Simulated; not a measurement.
Frontier orbitals of C₃H₄O₂, SMILES `C=COC=O`.

```xyz
9

C     0.6440   -0.6822    1.0323
C     0.9271    0.1699    0.0605
O     0.0926    0.7340   -0.8789
C    -1.2237    0.4801   -0.9511
O    -1.8613   -0.2411   -0.2489
H    -0.3430   -1.0691    1.2244
H     1.4663   -0.9981    1.6615
H     1.9290    0.5432   -0.1106
H    -1.6309    1.0634   -1.7892
```

Total charge 0; spin multiplicity 1. The geometry is a stationary point of PBE0-D4/def2-TZVP. It is one conformer, not always the lowest. Basis def2-TZVPP.

| functional | HOMO (eV) | LUMO (eV) | gap (eV) |
| --- | --- | --- | --- |
| PBE | -6.50 | -1.81 | 4.69 |
| BLYP | -6.36 | -1.69 | 4.67 |
| PBE0 | -7.64 | -0.69 | 6.95 |
| r2SCANh | -7.14 | -1.16 | 5.98 |
| BHLYP | -8.65 | 0.52 | 9.17 |
| LC-ωPBE | -10.37 | 1.73 | 12.10 |
| ωB97M-V | -9.88 | 1.56 | 11.44 |

From PBE to PBE0 the HOMO moves by −1.14 eV and the LUMO by +1.11 eV, and with ωB97M-V by −3.37 and +3.37 eV, so the gap grows from 4.70 to 11.44 eV with exact exchange. A positive LUMO is unbound and depends on the basis.

LC-ωPBE has ω = 0.4 bohr⁻¹.

Wall-clock times of runs on this molecule (9 atoms): LC-wPBE/def2-TZVPP single point, 3 s; B97M-V/def2-TZVPP single point, 11 s; wB97M-V/def2-TZVPP single point, 12 s; PBE0-D4/def2-TZVP vibrational analysis, 2.3 min. They ran on 2 threads of Arm Neoverse V1. The hosts were shared, so the times are rough. The program was a development build.
